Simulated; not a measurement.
in.yaml

```yaml
crystal:
  periodic: [false, false, false]
  atoms:
    - {symbol: Ge, position_ang: [0.000000, -0.055892, 0.596569]}
    - {symbol: O, position_ang: [0.000000, 0.170654, -2.792869]}
    - {symbol: H, position_ang: [0.000000, 1.319190, 1.338833]}
basis:
  gaussian: {orbitals: cc-pVDZ}
magnetization: {spin_polarized: true, initial_magnetization: 3}
correlation: {method: ccsdt_q, electrons: outside_noble_gas}
```

```sh
$ dft run in.yaml --threads 1 --pin off --events-out ev --progress --plain --max-ram 4096MiB --backend cpu
```

Output:

```
814 factors; integrals over basis functions are off by at most 1.2e-7 eV
mean field evaluation 1: about -58517.5675 eV, gradient 1.5e1 eV
mean field evaluation 2: about -58517.5898 eV, gradient 1.5e1 eV
mean field evaluation 4: about -58521.7560 eV, gradient 6.4e0 eV
mean field evaluation 8: about -58522.2956 eV, gradient 2.2e-1 eV
mean field evaluation 16: about -58522.2999 eV, gradient 7.7e-2 eV
mean field evaluation 32: about -58522.2357 eV, gradient 1.2e0 eV
mean field evaluation 64: about -58522.3302 eV, gradient 2.1e-1 eV
mean field evaluation 96: about -58522.3409 eV, gradient 5.5e-6 eV
mean field evaluation 128: about -58522.2133 eV, gradient 4.1e-2 eV
mean field evaluation 160: about -58522.3353 eV, gradient 4.8e-2 eV
...
mean field -58522.34090268 eV, -2150.6563603063 hartree, gradient 2.1e-6 eV, S^2 3.768483; 35 other end points of the search recorded, 0 dependent functions left out
determinant -58522.34090268 eV, -2150.6563603063 hartree, with singles and doubles -58527.78541992 eV, -2150.8564426243 hartree
determinant -58522.27170365 eV, -2150.6538172885 hartree, with singles and doubles -58527.71377853 eV, -2150.8538098519 hartree
determinant -58522.26477808 eV, -2150.6535627788 hartree, with singles and doubles -58527.70994530 eV, -2150.8536689830 hartree
determinant -58522.21327257 eV, -2150.6516699860 hartree, with singles and doubles -58527.65712042 eV, -2150.8517277045 hartree
determinant -58522.20871297 eV, -2150.6515024239 hartree, with singles and doubles -58527.65532763 eV, -2150.8516618206 hartree
determinant -58522.18915433 eV, -2150.6507836569 hartree, with singles and doubles -58527.64150378 eV, -2150.8511538036 hartree
determinant -58520.13309622 eV, -2150.5752249152 hartree, with singles and doubles -58525.33497576 eV, -2150.7663904624 hartree
determinant -58520.12176852 eV, -2150.5748086299 hartree, with singles and doubles -58525.32223323 eV, -2150.7659221830 hartree
determinant -58520.03437591 eV, -2150.5715970108 hartree, with singles and doubles -58525.20799350 eV, -2150.7617239505 hartree
determinant -58520.02214944 eV, -2150.5711476963 hartree, with singles and doubles -58525.19739137 eV, -2150.7613343293 hartree
determinant -58519.99688833 eV, -2150.5702193676 hartree, with singles and doubles -58525.16823320 eV, -2150.7602627863 hartree
determinant -58519.98668289 eV, -2150.5698443246 hartree, with singles and doubles -58525.17018546 eV, -2150.7603345304 hartree
determinant -58519.96012712 eV, -2150.5688684181 hartree, with singles and doubles -58525.28825639 eV, -2150.7646735572 hartree
determinant -58519.94227775 eV, -2150.5682124658 hartree, with singles and doubles -58525.24754898 eV, -2150.7631775875 hartree
determinant -58519.91259124 eV, -2150.5671215068 hartree, with singles and doubles -58525.14665465 eV, -2150.7594697894 hartree
determinant -58519.89010866 eV, -2150.5662952869 hartree, with singles and doubles -58525.12366153 eV, -2150.7586248077 hartree
determinant -58519.88725594 eV, -2150.5661904514 hartree, with singles and doubles -58525.28021984 eV, -2150.7643782193 hartree
determinant -58519.85984879 eV, -2150.5651832573 hartree, with singles and doubles -58525.18543811 eV, -2150.7608950550 hartree
determinant -58519.84577539 eV, -2150.5646660693 hartree, with singles and doubles -58525.23297909 eV, -2150.7626421538 hartree
determinant -58519.83258623 eV, -2150.5641813767 hartree, with singles and doubles -58525.22661062 eV, -2150.7624081170 hartree
determinant -58522.34090268 eV, -2150.6563603063 hartree, with singles and doubles -58527.78592678 eV, -2150.8564612510 hartree
determinant -58522.27170365 eV, -2150.6538172885 hartree, with singles and doubles -58527.71416467 eV, -2150.8538240422 hartree
determinant -58522.26477808 eV, -2150.6535627788 hartree, with singles and doubles -58527.70998213 eV, -2150.8536703367 hartree
determinant -58522.21327257 eV, -2150.6516699860 hartree, with singles and doubles -58527.65702478 eV, -2150.8517241898 hartree
determinant -58522.20871297 eV, -2150.6515024239 hartree, with singles and doubles -58527.65578963 eV, -2150.8516787990 hartree
determinant -58522.18915433 eV, -2150.6507836569 hartree, with singles and doubles -58527.64069515 eV, -2150.8511240869 hartree
15 core orbitals not correlated: weight in the atoms' cores, before any rotation towards them, 1.000 or more for the frozen orbitals, at most 0.000 for the correlated occupied ones
reference -58522.34090268 eV, -2150.6563603063 hartree; 7, 4 occupied and 24, 27 virtual orbitals, 814 factors
second order -4.44834328 eV of doubles, -0.00000000 eV of singles
...
cycle  59  -5.52383273 eV  change   -1.7e-7 eV  update   2.5e-6
cycle  60  -5.52383248 eV  change    2.5e-7 eV  update   2.5e-6
cycle  61  -5.52383263 eV  change   -1.5e-7 eV  update   2.0e-6
cycle  62  -5.52383321 eV  change   -5.8e-7 eV  update   1.5e-6
cycle  63  -5.52383356 eV  change   -3.5e-7 eV  update   1.4e-6
cycle  64  -5.52383368 eV  change   -1.2e-7 eV  update   1.2e-6
cycle  65  -5.52383373 eV  change   -4.5e-8 eV  update   1.3e-6
cycle  66  -5.52383366 eV  change    6.2e-8 eV  update   1.1e-6
cycle  67  -5.52383350 eV  change    1.6e-7 eV  update   1.0e-6
cycle  68  -5.52383337 eV  change    1.3e-7 eV  update   1.2e-6
perturbative correction -0.00357021 eV, -0.0001312030 hartree
Total energy: -58527.86830627 eV, -2150.8594886416 hartree
```

Ran on 1 thread of AMD EPYC 7R13, shared host: 53 s wall, 0.27 GiB peak host memory.
